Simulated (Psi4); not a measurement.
# HO2 (hydroperoxy): U-r2SCAN/6-311++G(2d,2p) (sweep point 8)

Aim: the vertical doublet–quartet gap of HO2 (hydroperoxy) at U-r2SCAN/6-311++G(2d,2p) (sweep point 8), from 2 runs. 

The results are computed with Psi4 1.11.

### 1 Starting point

HO2: 3 atoms, total charge 0, spin state doublet. As SMILES, `[O]O`. Geometry: relaxed at PBE0-D4/def2-TZVP.

Bond lengths: O1–O2 1.309 Å, O2–H3 0.975 Å. Angles: O1–O2–H3 105.8°.

### 2 A single-point energy at U-r2SCAN/6-311++G(2d,2p) (sweep point 8)

File ho2.dat:

```
memory 1.6 GB

molecule mol {
  0 2
  O     -0.67113623     1.78002752    -0.16752422
  O     -0.46211363    -0.67916757    -0.32586437
  H      1.13324986    -1.10085995     0.49338859
  units bohr
  symmetry c1
}

set basis 6-311++G(2d,2p)
set reference uks
set puream true
set scf_type pk
set dft_radial_points 99
set dft_spherical_points 590
set maxiter 100

E = energy("r2scan")
print_variables()
```

Started as:

```sh
$ psi4 -i ho2.dat -o ho2.out -n 1
```

ho2.out:

```text
Psi4 1.11 release

   => Loading Basis Set <=

    Name: 6-311++G(2D,2P)
    Role: ORBITAL
    Keyword: BASIS

         ---------------------------------------------------------
                                   SCF
                              UKS Reference
                        1 Threads,   1525 MiB Core
         ---------------------------------------------------------

  ==> Geometry <==

    Molecular point group: c1
    Full point group: Cs

    Geometry (in Bohr), charge = 0, multiplicity = 2:

       Center              X                  Y                   Z               Mass
    ------------   -----------------  -----------------  -----------------  -----------------
         O           -0.110503122958     1.286056107115     0.000000000000    15.994914619570
         O           -0.002322885629    -1.184712918380     0.000000000000    15.994914619570
         H            1.790630631806    -1.608389947920    -0.000000000000     1.007825032230

  Running in c1 symmetry.

  Rotational constants: A =     20.86433  B =      1.15651  C =      1.09577 [cm^-1]
  Rotational constants: A = 625497.01386  B =  34671.27139  C =  32850.37649 [MHz]
  Nuclear repulsion =   32.530556958490422

  Charge       = 0
  Multiplicity = 2
  Electrons    = 17
  Nalpha       = 9
  Nbeta        = 8

  ==> Algorithm <==

  SCF Algorithm Type is PK.
  DIIS enabled.
  MOM disabled.
  Fractional occupation disabled.
  Guess Type is SAD.
  Energy threshold   = 1.00e-06
  Density threshold  = 1.00e-06
  Integral threshold = 1.00e-12

  ==> Primary Basis <==

  Basis Set: 6-311++G(2D,2P)
    Blend: 6-311++G(2D,2P)
    Number of shells: 28
    Number of basis functions: 64
    Number of Cartesian functions: 68
    Spherical Harmonics?: true
    Max angular momentum: 2

  ==> DFT Potential <==

   => LibXC <=

    Version 7.1.2

   => Composite Functional: R2SCAN <=

    r2SCAN Meta-GGA XC Functional  (0.1021/acs.jpclett.0c02405)

    Deriv               =              1
    GGA                 =           TRUE
    Meta                =           TRUE

    Exchange Hybrid     =          FALSE
    MP2 Hybrid          =          FALSE

   => Exchange Functionals <=

    1.0000   XC_MGGA_X_R2SCAN

   => Correlation Functionals <=

    1.0000   XC_MGGA_C_R2SCAN

   => LibXC Density Thresholds  <==

    XC_MGGA_C_R2SCAN:  1.00E-15
    XC_MGGA_X_R2SCAN:  1.00E-11

   => Molecular Quadrature <=

    Radial Scheme          =       TREUTLER
    Pruning Scheme         =           NONE
    Nuclear Scheme         =       TREUTLER

    Blocking Scheme        =         OCTREE
    BS radius alpha        =              1
    Pruning alpha          =              1
    Radial Points          =             99
    Spherical Points       =            590
    Total Points           =         171927
    Total Blocks           =           1340
    Max Points             =            256
    Max Functions          =             64
    Weights Tolerance      =       1.00E-15

  ==> Integral Setup <==

  Using in-core PK algorithm.
   Calculation information:
      Number of atoms:                   3
      Number of AO shells:              28
      Number of primitives:             48
      Number of atomic orbitals:        68
      Number of basis functions:        64

      Integral cutoff                 1.00e-12
      Number of threads:                 1

  Performing in-core PK
  Using 4328480 doubles for integral storage.
  We computed 82586 shell quartets total.
  Whereas there are 82621 unique shell quartets.

  ==> DiskJK: Disk-Based J/K Matrices <==

    J tasked:                  Yes
    K tasked:                   No
    wK tasked:                  No
    Memory [MiB]:              413
    Schwarz Cutoff:          1E-12

  Cached 100.0% of DFT collocation blocks in 0.714 [GiB].

  Minimum eigenvalue in the overlap matrix is 9.5314025188E-04.
  Reciprocal condition number of the overlap matrix is 1.5798452704E-04.
    Using symmetric orthogonalization.

  ==> Pre-Iterations <==

  SCF Guess: Superposition of Atomic Densities via on-the-fly atomic UHF (no occupation information).

   -------------------------
    Irrep   Nso     Nmo
   -------------------------
     A         64      64
   -------------------------
    Total      64      64
   -------------------------

  ==> Iterations <==

                        Total Energy        Delta E     RMS |[F,P]|

   @UKS iter SAD:  -150.53082701125641   -1.50531e+02   0.00000e+00
   @UKS iter   1:  -150.82944834567809   -2.98621e-01   6.31424e-03 DIIS/ADIIS
   @UKS iter   2:  -150.80366717539849    2.57812e-02   7.53612e-03 DIIS/ADIIS
   @UKS iter   3:  -150.88952628108240   -8.58591e-02   6.26977e-04 DIIS/ADIIS
   @UKS iter   4:  -150.89015227253793   -6.25991e-04   1.55175e-04 DIIS/ADIIS
   @UKS iter   5:  -150.89019762120452   -4.53487e-05   3.53317e-05 DIIS
   @UKS iter   6:  -150.89019333473675    4.28647e-06   7.50981e-05 DIIS
   @UKS iter   7:  -150.89020129915241   -7.96442e-06   5.83976e-06 DIIS
   @UKS iter   8:  -150.89020139410786   -9.49555e-08   1.18847e-06 DIIS
   @UKS iter   9:  -150.89020139849666   -4.38880e-09   3.67939e-07 DIIS
  Energy and wave function converged.

  ==> Post-Iterations <==

   Electrons on quadrature grid:
      Nalpha   =    8.9999999933 ; deviation = -6.741e-09
      Nbeta    =    7.9999999987 ; deviation = -1.250e-09
      Ntotal   =   16.9999999920 ; deviation = -7.992e-09

   @Spin Contamination Metric:   4.322010994E-03
   @S^2 Expected:                7.500000000E-01
   @S^2 Observed:                7.543220110E-01
   @S   Expected:                5.000000000E-01
   @S   Observed:                5.000000000E-01

    Orbital Energies [Eh]
    ---------------------

    Alpha Occupied:

       1A    -19.084548     2A    -19.039043     3A     -1.180244
       4A     -0.843572     5A     -0.541073     6A     -0.468643
       7A     -0.457677     8A     -0.269893     9A     -0.262413

    Alpha Virtual:

      10A     -0.008905    11A      0.050652    12A      0.118367
      13A      0.159977    14A      0.168443    15A      0.178864
      16A      0.218378    17A      0.238624    18A      0.240677
      19A      0.255122    20A      0.361133    21A      0.503644
      22A      0.662481    23A      0.708173    24A      0.882092
      25A      0.945519    26A      0.950316    27A      1.028628
      28A      1.031434    29A      1.049029    30A      1.246591
      31A      1.256065    32A      1.287819    33A      1.403785
      34A      1.486554    35A      1.512768    36A      1.559956
      37A      1.771729    38A      2.025998    39A      2.156724
      40A      2.178504    41A      2.272539    42A      2.550700
      43A      2.739699    44A      3.799150    45A      3.965088
      46A      4.159643    47A      4.765488    48A      4.806914
      49A      4.958276    50A      4.991236    51A      5.646609
      52A      6.272230    53A      6.659456    54A      6.715291
      55A      6.792556    56A      6.853129    57A      6.874561
      58A      6.922248    59A      7.009850    60A      7.029374
      61A      7.183284    62A      7.502207    63A     49.851318
      64A     49.877911

    Beta Occupied:

       1A    -19.074099     2A    -19.014931     3A     -1.154865
       4A     -0.800984     5A     -0.524968     6A     -0.442527
       7A     -0.397986     8A     -0.242194

    Beta Virtual:

       9A     -0.154291    10A     -0.005524    11A      0.070442
      12A      0.120437    13A      0.169066    14A      0.175284
      15A      0.191613    16A      0.225615    17A      0.249552
      18A      0.249720    19A      0.262363    20A      0.367845
      21A      0.510199    22A      0.667697    23A      0.709157
      24A      0.888554    25A      0.954969    26A      0.995293
      27A      1.041419    28A      1.062266    29A      1.096769
      30A      1.274595    31A      1.274859    32A      1.309255
      33A      1.440772    34A      1.502577    35A      1.539101
      36A      1.610061    37A      1.800081    38A      2.045692
      39A      2.193633    40A      2.210635    41A      2.283915
      42A      2.573567    43A      2.740246    44A      3.793483
      45A      3.957421    46A      4.155320    47A      4.784529
      48A      4.895443    49A      4.976534    50A      5.087740
      51A      5.661800    52A      6.301907    53A      6.745207
      54A      6.837688    55A      6.864510    56A      6.917574
      57A      6.935891    58A      6.981866    59A      7.034061
      60A      7.068347    61A      7.216256    62A      7.519382
      63A     49.853298    64A     49.879144

    Final Occupation by Irrep:
              A
    DOCC [     8 ]
    SOCC [     1 ]
    NA   [     9 ]
    NB   [     8 ]

  @UKS Final Energy:  -150.89020139849666

   => Energetics <=

    Nuclear Repulsion Energy =             32.5305569584904219
    One-Electron Energy =                -271.7792788247832050
    Two-Electron Energy =                 105.7340701519734409
    DFT Exchange-Correlation Energy =     -17.3755496841773223
    Empirical Dispersion Energy =           0.0000000000000000
    VV10 Nonlocal Energy =                  0.0000000000000000
    Total Energy =                       -150.8902013984966572

  UHF NO Occupations:
  HONO-2 :    7  A 1.9993482
  HONO-1 :    8  A 1.9988590
  HONO-0 :    9  A 1.0000000
  LUNO+0 :   10  A 0.0011410
  LUNO+1 :   11  A 0.0006518
  LUNO+2 :   12  A 0.0001798
  LUNO+3 :   13  A 0.0001031

Computation Completed

Properties will be evaluated at   0.000000,   0.000000,   0.000000 [a0]

Properties computed using the SCF density matrix

 Multipole Moments:

 ------------------------------------------------------------------------------------
     Multipole            Electronic (a.u.)      Nuclear  (a.u.)        Total (a.u.)
 ------------------------------------------------------------------------------------

 L = 1.  Multiply by 2.5417464519 to convert [e a0] to [Debye]
 Dipole X            :         -0.1901803            0.8880226            0.6978423
 Dipole Y            :          0.2400093           -0.7976444           -0.5576351
 Dipole Z            :         -0.0000000           -0.0000000           -0.0000000
 Magnitude           :                                                    0.8932753

 ------------------------------------------------------------------------------------

	total time  =         13 seconds =       0.22 minutes

  Variable Map:
  ----------------------------------------------------------------------------
  "CURRENT ENERGY"              =>    -150.890201398497
  "CURRENT REFERENCE ENERGY"    =>    -150.890201398497
  "DD SOLVATION ENERGY"         =>       0.000000000000
  "DFT FUNCTIONAL TOTAL ENERGY" =>    -150.890201398497
  "DFT TOTAL ENERGY"            =>    -150.890201398497
  "DFT VV10 ENERGY"             =>       0.000000000000
  "DFT XC ENERGY"               =>     -17.375549684177
  "GRID ELECTRONS ALPHA"        =>       8.999999993259
  "GRID ELECTRONS BETA"         =>       7.999999998750
  "GRID ELECTRONS TOTAL"        =>      16.999999992008
  "NUCLEAR REPULSION ENERGY"    =>      32.530556958490
  "ONE-ELECTRON ENERGY"         =>    -271.779278824783
  "PCM POLARIZATION ENERGY"     =>       0.000000000000
  "PE ENERGY"                   =>       0.000000000000
  "SCF ITERATION ENERGY"        =>    -150.890201398497
  "SCF ITERATIONS"              =>       9.000000000000
  "SCF TOTAL ENERGY"            =>    -150.890201398497
  "TWO-ELECTRON ENERGY"         =>     105.734070151973
  "XC GRID RADIAL POINTS"       =>      99.000000000000
  "XC GRID SPHERICAL POINTS"    =>     590.000000000000
  "XC GRID TOTAL POINTS"        =>  171927.000000000000

  Array Variable Map:
  ----------------------------------------------------------------------------
  "CURRENT DIPOLE"              =>       0.697842288242 ... -0.000000000000 1 by 3
  "SCF DIPOLE"                  =>       0.697842288242 ... -0.000000000000 1 by 3
  "SCF TOTAL ENERGIES"          =>    -150.530827011256 ... -150.890201398497 1 by 10

    Psi4 run time: 0:00:12.77
```

Wall time 15 s (1 thread of Intel Xeon at 2.70GHz, shared host); peak memory 0.97 GiB.

(Continued in part 2 of 2.)
